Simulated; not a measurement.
**Worked example: the enthalpy of HCl + C3H9N → NH3 + C3H7Cl**

Species: HCl (hydrogen chloride), singlet; C3H9N (isopropylamine) `CC(C)N`, singlet; NH3 (ammonia) `N`, singlet; C3H7Cl (2-chloropropane) `CC(C)Cl`, singlet. The partners trade Cl for NH2: H–Cl and C–NH2 bonds give way to H–NH2 and C–Cl.

Shapes, held fixed at every level: PBE0-D4/def2-TZVP. Flexible molecules stand in one conformer, not always the lowest. Programs: an electronic-structure code. The zero-point and thermal terms to 298 K, harmonic and unscaled (PBE0-D4/def2-TZVP), stand in the table.

At PBE-D4/def2-TZVPP; 1 Eh = 2625.50 kJ/mol:

| species | energy (Eh) | H(298 K) − E (kJ/mol) | tabulated ΔfH (kJ/mol) |
| --- | --- | --- | --- |
| HCl | -460.627592 | 26.6 | -92.2 |
| C3H9N | -174.322986 | 334.6 | -83.7 |
| NH3 | -56.511010 | 100.5 | -45.6 |
| C3H7Cl | -578.447365 | 265.0 | -144.9 |

Question: Work out the reaction enthalpy at 298 K from the calculation and from the table of heats.

Answer: 
1. Electronic: (-56.511010) + (-578.447365) − [(-460.627592) + (-174.322986)] = -0.007797 Eh = -20.5 kJ/mol.
2. Zero-point and thermal: (100.5) + (265.0) − [(26.6) + (334.6)] = +4.3 kJ/mol.
3. Computed ΔH = -16.2 kJ/mol.
4. From the heats of formation (Active Thermochemical Tables, CRC Handbook of Chemistry and Physics): (-45.6) + (-144.9) − [(-92.2) + (-83.7)] = -14.6 kJ/mol.
5. Computed less tabulated: -1.6 kJ/mol. Tabulated heats carry uncertainties of their own.

Wall times with 2 to 13 atoms in the input: PBE-D4/def2-TZVPP single point (4 runs), 0.25 to 3.8 s each; PBE0-D4/def2-TZVP vibrational analysis (4 runs), 1.5 s to 3.4 min each. They ran on 2 to 4 threads of various AMD EPYC and Arm Neoverse processors (where recorded). Each time covers all that its run computed. Some hosts were shared with other jobs. The program was a development build.
